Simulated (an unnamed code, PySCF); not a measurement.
Breaking the C1–C2 bond in C2H3N (SMILES CC#N) (multiplicity 1 held, fragments rigid). Energies count from the point at 1.454 Å.
Geometry at that point (charge 0, multiplicity 1):
```xyz
6

C     -1.17369     0.01012    -0.01999
C      0.28044    -0.00242     0.00478
N      1.42958    -0.01233     0.02435
H     -1.54391    -0.74150    -0.71756
H     -1.56810    -0.20775     0.97276
H     -1.53551     0.98933    -0.33437
```

R- and RO- levels are restricted; in cc, def2 and unpolarised 6-31G sets they are followed outwards from rest. Unrestricted levels (U-) break spin symmetry where that is lower. Left out are points that failed, MP2 points in a non-variational dive below the minimum, coupled-cluster points behind a sign of a changed root (a jump of the amplitudes, or a one-step jump against full CI or MRCI), small-basis points behind a change of solution, and semi-empirical points at long bonds. Levels need not reach the same state.

Frozen-core correlation. Rows in 6-31G* carry no dispersion term and start afresh at each structure (6-31G* with six Cartesian d functions).

Codes used: unnamed code (Gaussian orbitals); PySCF for 6-31G* rows. Values without a source in brackets are computed.

Energies in kJ/mol.

```tsv
R (Å)	R-HF/6-31G*	U-HF/cc-pVTZ	U-r2SCAN/cc-pVTZ	U-B3LYP/6-31G*	R-B3LYP/cc-pVTZ	R-MP2/cc-pVTZ
1.164	283	266	234	261	240	252
1.309	57	52	42	51	45	48
1.454	0	0	0	0	0	0
1.600	25	25	28	24	26	27
1.745	86	86	87	80	82	87
1.963	202	198	190	183	184	198
2.182	317	308	289	284	282	307
2.545	482	402	421	423	___	464
2.909	610	434	489	501	513	583
3.345	725	446	524	540	___	686
3.927	829	450	542	560	___	773
4.654	904	452	550	left out	685	823
```

Fill in the missing entries.


- 3.927, R-B3LYP/cc-pVTZ: 649
- 3.345, R-B3LYP/cc-pVTZ: 590
- 2.545, R-B3LYP/cc-pVTZ: 417

Doubts at one or more of the structures used: a restricted determinant that unrestricted orbitals would lower (R-HF/6-31G*, R-B3LYP/cc-pVTZ, R-MP2/cc-pVTZ); a spin-contaminated determinant (U-HF/cc-pVTZ, U-r2SCAN/cc-pVTZ, U-B3LYP/6-31G*).

The unnamed code is a program for electronic structure.
